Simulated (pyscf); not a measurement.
Optimised with ωB97X-D3(BJ)/def2-SVP in PySCF.

**Question.** PBE/def2-TZVP puts the barrier of AsH₂• (SMILES [AsH2]) + H₂ (SMILES [H][H]) + GeH₂ (SMILES [GeH2]) [singlet] → AsH₃ (SMILES [AsH3]) + GeH₃• (SMILES [GeH3]) (H₂ split between the two centres in one three-body step; doublet surface; H–H broken, As–H, Ge–H formed) at -13.9 kcal/mol and the reaction energy at -35.2 kcal/mol, from the separated reactants. What do PBE0-D3(BJ)/def2-TZVP, M06-2X/def2-TZVP, ωB97M-D3(BJ)/def2-TZVP give on the same structures?

**Answer.** PBE0-D3(BJ): ΔE‡ = -11.7 kcal/mol, ΔE = -37.7 kcal/mol; M06-2X: ΔE‡ = -1.5 kcal/mol, ΔE = -32.0 kcal/mol; ωB97M-D3(BJ): ΔE‡ = -2.3 kcal/mol, ΔE = -32.7 kcal/mol. PBE's barrier lies under all of them, by 2.2 to 12.5 kcal/mol. Its reaction energy lies among theirs. Low barriers are usual for a GGA, whose delocalisation error favours stretched bonds. On the reactant side the descent ends in a bound adduct, 9.0 kcal/mol under the separated species and 4.3 kcal/mol under the saddle at ωB97X-D3(BJ)/def2-TZVP. At M06-2X, ωB97M-D3(BJ) the saddle lies under the separated reactants, which points to a path from their complex (located at ωB97X-D3(BJ) alone). At PBE, PBE0-D3(BJ) this geometry lies under the reactants; that is no barrier but a single point on another level's saddle; such a level's own saddle was not sought. At ωB97X-D3(BJ)/def2-TZVP the barrier from the zero used here is -4.7 kcal/mol. One saddle was located; it need not be the lowest between these sides. Elements up to Kr have no core potential and no relativistic terms here.
